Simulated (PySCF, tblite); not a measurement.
## A complex of bromotrifluoromethane and chloride

A gas-phase complex of bromotrifluoromethane and chloride; charge -1, singlet. The structure comes from a short search (6 tight-binding starts) and was relaxed by PBE0-D3(BJ)/def2-SVPD; another way of binding may lie lower. Frequencies by PBE0-D3(BJ)/def2-SVPD show no clear imaginary mode.

Parts: 1 = bromotrifluoromethane (FC(F)(F)Br), atoms 1–5; 2 = chloride ([Cl-]), atoms 6, charge -1.

```csv
atom,part,x (Å),y (Å),z (Å)
F1,1,-0.696,-0.512,-1.115
C2,1,-0.166,-0.051,0.029
F3,1,-0.950,-0.498,1.022
F4,1,-0.302,1.284,0.005
Br5,1,1.687,-0.598,0.249
Cl6,2,4.383,-1.398,0.557
```

```json
{"contact": "Br5···Cl6", "kind (by geometry)": "short halogen bond", "distance (Å)": "2.829", "angle (°)": "180"}
```

Interaction energies are complex less parts, with the parts frozen as they stand in it; counterpoise-corrected, in kcal/mol (PySCF).

Problem. How strongly do the parts interact, level by level?

Solution. 
```csv
level,interaction,superposition error removed
wB97M-D3(BJ)/def2-SVPD,-15.15,-0.58
PBE0-D3(BJ)/def2-SVPD,-18.18,-0.64
```

Problem. What holds them together? Decompose the wB97M-D3(BJ)/def2-SVPD energy: frozen parts, their antisymmetrised product, then relaxation.

Solution. electrostatic -28.5, Pauli repulsion +32.5, orbital relaxation -19.0, dispersion correction -0.8 kcal/mol, which sum to the value before the counterpoise correction; the Pauli term holds the exchange-correlation of the frozen density too. Of the attraction, 59 % is electrostatic, 39 % is orbital relaxation, 2 % is dispersion correction.

The parts were also relaxed and run alone, at the levels used for the complex: shieldings by PBE0/aug-pcSseg-2; core levels by delta-SCF with SCAN, aug-pcX-2 on the ionised atom and aug-pcseg-1 elsewhere, spin-free X2C (2p3/2 is the spin-free 2p value less a third of a first-order spin-orbit splitting).

Values alone: C2–Br5 bond (Å): 1.928; shielding of Br5 (ppm): 1725.4; shielding of Cl6 (ppm): 1149.3; shielding of C2 (ppm): 36.8; F1 1s core level (eV): 694.80; C2 1s core level (eV): 299.76; Cl6 2p3/2 core level (eV): 196.90.

Problem. How do these values change when the complex forms?

Solution. 
```tsv
property	alone	in the complex	change
C2–Br5 bond (Å)	1.928	1.945	+0.016
shielding of Br5 (ppm)	1725.4	1806.9	+81.6
shielding of Cl6 (ppm)	1149.3	937.6	-211.6
shielding of C2 (ppm)	36.8	36.7	-0.1
F1 1s core level (eV)	694.80	690.29	-4.51
C2 1s core level (eV)	299.76	294.00	-5.75
Cl6 2p3/2 core level (eV)	196.90	197.91	+1.01
```

The core-hole state of C2 is spin-contaminated (⟨S²⟩ 0.83 against 0.75 for a pure doublet), so that value and differences from it are less sure.

Shieldings and excitations lack spin-orbit coupling, which matters at and next to atoms heavier than Zn.

The 5 runs behind this took 11 min in all, one thread each of AMD EPYC 7R43 64-Core on a shared host, launched as `OMP_NUM_THREADS=1 python cluster_run.py task.json out`.
